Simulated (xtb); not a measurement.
**GFN-FF run of C4H7N (SMILES C=CC(=C)N)**

What is the energy change on altering one bond length of C4H7N at GFN-FF? 

The results are computed with xtb 6.7.1.

4 further runs of the same task are left out: 4 set aside as unsound or not needed.

### Step 1. Starting point

C4H7N has 12 atoms, charge 0, and is taken as a singlet. SMILES: `C=CC(=C)N`. The shape is that of a PBE0-D4/def2-TZVP optimisation. This is one conformer, not always the lowest.

Bond lengths: C1–C2 1.331 Å, C2–C3 1.461 Å, C3–C4 1.342 Å, C3–N5 1.387 Å, C1–H6 1.083 Å, C1–H7 1.084 Å, C2–H8 1.085 Å, C4–H9 1.081 Å, C4–H10 1.084 Å, N5–H11 1.008 Å, N5–H12 1.007 Å. Some angles: C1–C2–C3 125.7°, C2–C3–C4 119.9°, C2–C3–N5 116.6°, C4–C3–N5 123.5°, C1–C2–H8 119.5°, C3–C2–H8 114.7°, C2–C1–H6 121.0°, C2–C1–H7 122.3°, C3–C4–H9 120.3°, C3–C4–H10 122.0°.

### Step 2. Energy and forces at GFN-FF

xtb.inp reads:

```
$chrg 0
$spin 0
$end
```

in.coord reads:

```
$coord angs
    -1.7940000     0.4228000     0.5824000  C
    -0.4892000     0.3171000     0.8215000  C
     0.5156000    -0.1628000    -0.1245000  C
     1.7714000    -0.3892000     0.2913000  C
     0.0790000    -0.4203000    -1.4158000  N
    -2.4708000     0.7959000     1.3410000  H
    -2.2372000     0.1166000    -0.3587000  H
    -0.0985000     0.6036000     1.7926000  H
     2.0345000    -0.2523000     1.3306000  H
     2.5433000    -0.7438000    -0.3816000  H
    -0.5967000     0.2408000    -1.7662000  H
     0.8196000    -0.5838000    -2.0789000  H
$end
```

Run with:

```sh
$ xtb --gfnff -I xtb.inp --grad --parallel 1 -- in.coord > in.out 2> xtb.err
```

Standard output:

```text
* xtb version 6.7.1
   ID    Z sym.   atoms
    1    6 C      1-4
    2    7 N      5
    3    1 H      6-12

           -------------------------------------------------
          |                Calculation Setup                |
           -------------------------------------------------

          program call               : xtb --gfnff -I xtb.inp --grad --parallel 1 -- in.coord
          coordinate file            : in.coord
          omp threads                :                     1

          ==================== Thresholds ====================
          CN  :   150.00000
          rep :   500.00000
          disp:  2500.00000
          HB1 :   250.00000
          HB2 :   450.00000

          Pauling EN used:
          Z : 1  EN :  2.20
          Z : 6  EN :  2.55
          Z : 7  EN :  3.04
          electric field strengths (au): 0.000

           -------------------------------------------------
          |           Force Field Initialization            |
           -------------------------------------------------

          distances ...
          ----------------------------------------
          generating topology and atomic info file ...
          pair mat ...
          computing topology distances matrix with Floyd-Warshall algo ...
          making topology EEQ charges ...
          #fragments for EEQ constrain: 1
          ----------------------------------------
          generating topology and atomic info file ...
          pair mat ...
          computing topology distances matrix with Floyd-Warshall algo ...
          making topology EEQ charges ...
          #fragments for EEQ constrain: 1
          rings ...
          # BATM   64
          # H in HB   7

  atom   neighbors  erfCN metchar sp-hybrid imet pi  qest     coordinates
    1  C       3    2.79   0.00         2    0    1  -0.056   -3.390169    0.798976    1.100576
    2  C       3    2.80   0.00         2    0    1  -0.034   -0.924454    0.599232    1.552410
    3  C       3    2.79   0.00         2    0    1   0.037    0.974343   -0.307647   -0.235271
    4  C       3    2.80   0.00         2    0    1  -0.058    3.347461   -0.735481    0.550477
    5  N       3    2.80   0.00         3    0    1  -0.306    0.149288   -0.794252   -2.675474
    6  H       1    0.97   0.00         0    0    0   0.035   -4.669135    1.504033    2.534123
    7  H       1    0.97   0.00         0    0    0   0.035   -4.227695    0.220342   -0.677845
    8  H       1    0.97   0.00         0    0    0   0.035   -0.186138    1.140639    3.387523
    9  H       1    0.97   0.00         0    0    0   0.037    3.844648   -0.476778    2.514470
   10  H       1    0.97   0.00         0    0    0   0.037    4.806140   -1.405578   -0.721119
   11  H       1    0.98   0.00         0    0    0   0.119   -1.127600    0.455046   -3.337634
   12  H       1    0.98   0.00         0    0    0   0.119    1.548820   -1.103222   -3.928552

          #atoms :   12
          #bonds :   11
          #angl  :   15
          #tors  :   21
          #nmol  :   1
          #optfrag :   1
           -------------------------------------------------
          |                   G F N - F F                   |
          |          A general generic force-field          |
          |                  Version 1.0.3                  |
           -------------------------------------------------
          Number of HB bonds (bound hydrogen)     300
          Number of HB bonds (unbound hydrogen)   120
          Number of XB bonds                      0

 E+G (total)                   0 d,  0 h,  0 min,  0.000 sec
 distance/D3 list               ...        0 min,  0.000 sec (  0.684%)
 non bonded repulsion           ...        0 min,  0.000 sec ( 12.287%)
 dCN                            ...        0 min,  0.000 sec (  4.077%)
 EEQ energy and q               ...        0 min,  0.000 sec (  9.711%)
 D3                             ...        0 min,  0.000 sec (  9.084%)
 EEQ gradient                   ...        0 min,  0.000 sec (  2.068%)
 bonds                          ...        0 min,  0.000 sec (  6.741%)
 bend and torsion               ...        0 min,  0.000 sec ( 16.057%)
 bonded ATM                     ...        0 min,  0.000 sec (  6.783%)
 HB/XB (incl list setup)        ...        0 min,  0.000 sec ( 27.997%)

         :::::::::::::::::::::::::::::::::::::::::::::::::::::
         ::                     SUMMARY                     ::
         :::::::::::::::::::::::::::::::::::::::::::::::::::::
         :: total energy              -2.092580557184 Eh    ::
         :: gradient norm              0.029082257991 Eh/a0 ::
         ::.................................................::
         :: bond energy               -2.189414015616 Eh    ::
         :: angle energy               0.002781637715 Eh    ::
         :: torsion energy             0.002830039394 Eh    ::
         :: repulsion energy           0.119146880429 Eh    ::
         :: electrostat energy        -0.021993875307 Eh    ::
         :: dispersion energy         -0.005073091128 Eh    ::
         :: HB energy                 -0.000000304004 Eh    ::
         :: XB energy                  0.000000000000 Eh    ::
         :: bonded atm energy         -0.000857828667 Eh    ::
         :: external energy            0.000000000000 Eh    ::
         :: add. restraining           0.000000000000 Eh    ::
         :: total charge              -0.000000000000 e     ::
         :::::::::::::::::::::::::::::::::::::::::::::::::::::

           -------------------------------------------------
          |                Property Printout                |
           -------------------------------------------------

molecular dipole:
                 x           y           z       tot (Debye)
 q only:        0.062       0.230       0.022       0.608

           -------------------------------------------------
          | TOTAL ENERGY               -2.092580557184 Eh   |
          | GRADIENT NORM               0.029082257991 Eh/α |
           -------------------------------------------------
########################################################################
[WARNING] Runtime exception occurred
-1- gfnff_setup: Could not read topology file.
########################################################################

------------------------------------------------------------------------
------------------------------------------------------------------------
 total:
 * wall-time:     0 d,  0 h,  0 min,  0.003 sec
 *  cpu-time:     0 d,  0 h,  0 min,  0.003 sec
 * ratio c/w:     1.000 speedup
 SCF:
 * wall-time:     0 d,  0 h,  0 min,  0.000 sec
 *  cpu-time:     0 d,  0 h,  0 min,  0.000 sec
 * ratio c/w:     0.997 speedup
```

Standard error:

```text
normal termination of xtb
```

It took 0.031 s on 1 thread of Intel Xeon Platinum 8259CL at 2.50GHz (Skylake/Cascade Lake), shared host.

### Step 3. The distorted shape

struc.xyz reads:

```xyz
12

C     -1.90505     0.44732     0.68183
C     -0.60025     0.34162     0.92093
C      0.40455    -0.13828    -0.02507
C      1.66035    -0.36468     0.39073
N     -0.03205    -0.39578    -1.31637
H     -2.58185     0.82042     1.44043
H     -2.34825     0.14112    -0.25927
H     -0.20955     0.62812     1.89203
H      1.92345    -0.22778     1.43003
H      2.43225    -0.71928    -0.28217
H     -0.70775     0.26532    -1.66677
H      0.81960    -0.58380    -2.07890
```

Run with:

```sh
$ xtb struc.xyz --grad --gff -P 1 > run.log 2> xtb.err
```

Standard output:

```text
* xtb version 6.7.1
   ID    Z sym.   atoms
    1    6 C      1-4
    2    7 N      5
    3    1 H      6-12

           -------------------------------------------------
          |                Calculation Setup                |
           -------------------------------------------------

          program call               : xtb struc.xyz --grad --gff -P 1
          coordinate file            : struc.xyz
          omp threads                :                     1

          ==================== Thresholds ====================
          CN  :   150.00000
          rep :   500.00000
          disp:  2500.00000
          HB1 :   250.00000
          HB2 :   450.00000

          Pauling EN used:
          Z : 1  EN :  2.20
          Z : 6  EN :  2.55
          Z : 7  EN :  3.04
          electric field strengths (au): 0.000

           -------------------------------------------------
          |           Force Field Initialization            |
           -------------------------------------------------

          distances ...
          ----------------------------------------
          generating topology and atomic info file ...
          pair mat ...
          computing topology distances matrix with Floyd-Warshall algo ...
          making topology EEQ charges ...
          #fragments for EEQ constrain: 1
          ----------------------------------------
          generating topology and atomic info file ...
          pair mat ...
          computing topology distances matrix with Floyd-Warshall algo ...
          making topology EEQ charges ...
          #fragments for EEQ constrain: 1
          rings ...
          # BATM   64
          # H in HB   7

  atom   neighbors  erfCN metchar sp-hybrid imet pi  qest     coordinates
    1  C       3    2.79   0.00         2    0    1  -0.056   -3.600023    0.845312    1.288472
    2  C       3    2.80   0.00         2    0    1  -0.034   -1.134308    0.645568    1.740305
    3  C       3    2.79   0.00         2    0    1   0.037    0.764489   -0.261311   -0.047375
    4  C       3    2.80   0.00         2    0    1  -0.058    3.137607   -0.689145    0.738373
    5  N       3    2.76   0.00         3    0    1  -0.306   -0.060566   -0.747916   -2.487579
    6  H       1    0.97   0.00         0    0    0   0.035   -4.878989    1.550369    2.722018
    7  H       1    0.97   0.00         0    0    0   0.035   -4.437549    0.266678   -0.489949
    8  H       1    0.97   0.00         0    0    0   0.035   -0.395992    1.186975    3.575419
    9  H       1    0.97   0.00         0    0    0   0.037    3.634794   -0.430442    2.702365
   10  H       1    0.97   0.00         0    0    0   0.037    4.596286   -1.359242   -0.533224
   11  H       1    0.98   0.00         0    0    0   0.119   -1.337454    0.501382   -3.149739
   12  H       1    0.93   0.03         0    0    0   0.119    1.548820   -1.103222   -3.928552

          #atoms :   12
          #bonds :   11
          #angl  :   15
          #tors  :   21
          #nmol  :   1
          #optfrag :   1
           -------------------------------------------------
          |                   G F N - F F                   |
          |          A general generic force-field          |
          |                  Version 1.0.3                  |
           -------------------------------------------------
          Number of HB bonds (bound hydrogen)     300
          Number of HB bonds (unbound hydrogen)   120
          Number of XB bonds                      0

 E+G (total)                   0 d,  0 h,  0 min,  0.000 sec
 distance/D3 list               ...        0 min,  0.000 sec (  0.701%)
 non bonded repulsion           ...        0 min,  0.000 sec ( 12.595%)
 dCN                            ...        0 min,  0.000 sec (  4.368%)
 EEQ energy and q               ...        0 min,  0.000 sec (  8.302%)
 D3                             ...        0 min,  0.000 sec (  9.345%)
 EEQ gradient                   ...        0 min,  0.000 sec (  2.119%)
 bonds                          ...        0 min,  0.000 sec (  7.462%)
 bend and torsion               ...        0 min,  0.000 sec ( 10.528%)
 bonded ATM                     ...        0 min,  0.000 sec (  6.961%)
 HB/XB (incl list setup)        ...        0 min,  0.000 sec ( 28.483%)

         :::::::::::::::::::::::::::::::::::::::::::::::::::::
         ::                     SUMMARY                     ::
         :::::::::::::::::::::::::::::::::::::::::::::::::::::
         :: total energy              -2.079936646972 Eh    ::
         :: gradient norm              0.125376570059 Eh/a0 ::
         ::.................................................::
         :: bond energy               -2.170139823434 Eh    ::
         :: angle energy               0.002535821349 Eh    ::
         :: torsion energy             0.002785146789 Eh    ::
         :: repulsion energy           0.110909088744 Eh    ::
         :: electrostat energy        -0.020111109066 Eh    ::
         :: dispersion energy         -0.005061619044 Eh    ::
         :: HB energy                 -0.000000304258 Eh    ::
         :: XB energy                  0.000000000000 Eh    ::
         :: bonded atm energy         -0.000853848052 Eh    ::
         :: external energy            0.000000000000 Eh    ::
         :: add. restraining           0.000000000000 Eh    ::
         :: total charge              -0.000000000000 e     ::
         :::::::::::::::::::::::::::::::::::::::::::::::::::::

           -------------------------------------------------
          |                Property Printout                |
           -------------------------------------------------

molecular dipole:
                 x           y           z       tot (Debye)
 q only:        0.051       0.224       0.051       0.598

           -------------------------------------------------
          | TOTAL ENERGY               -2.079936646972 Eh   |
          | GRADIENT NORM               0.125376570059 Eh/α |
           -------------------------------------------------
########################################################################
[WARNING] Runtime exception occurred
-1- gfnff_setup: Could not read topology file.
########################################################################

------------------------------------------------------------------------
------------------------------------------------------------------------
 total:
 * wall-time:     0 d,  0 h,  0 min,  0.003 sec
 *  cpu-time:     0 d,  0 h,  0 min,  0.003 sec
 * ratio c/w:     1.000 speedup
 SCF:
 * wall-time:     0 d,  0 h,  0 min,  0.000 sec
 *  cpu-time:     0 d,  0 h,  0 min,  0.000 sec
 * ratio c/w:     0.999 speedup
```

Standard error:

```text
normal termination of xtb
```

Run time: 0.031 s. Hardware: 1 thread of Intel Xeon Platinum 8259CL at 2.50GHz (Skylake/Cascade Lake), shared host.

### Step 4. Results

At GFN-FF:

| quantity | value |
| --- | --- |
| first shape: steric energy (arbitrary zero) | -2.09258 Eh |
| first shape: dipole moment (from atomic charges) | 0.61 D |
| first shape: dispersion energy | -13.32 kJ/mol |
| first shape: largest force on an atom | 0.651 eV/Å |
| distorted shape: steric energy (arbitrary zero) | -2.07994 Eh |
| distorted shape: dipole moment (from atomic charges) | 0.60 D |
| distorted shape: dispersion energy | -13.29 kJ/mol |
| distorted shape: largest force on an atom | 4.634 eV/Å |
| energy change with the N5–H12 bond stretched from 1.007 to 1.158 Å | 0.344 eV |

In words: With the N5–H12 bond stretched from 1.007 to 1.158 Å the energy rises by 0.34 eV (33.2 kJ/mol). The first shape isn't relaxed at this level, so the change isn't measured from a minimum. The largest force (first shape) is 0.65 eV/Å: the shape isn't a stationary point for this species at this level.
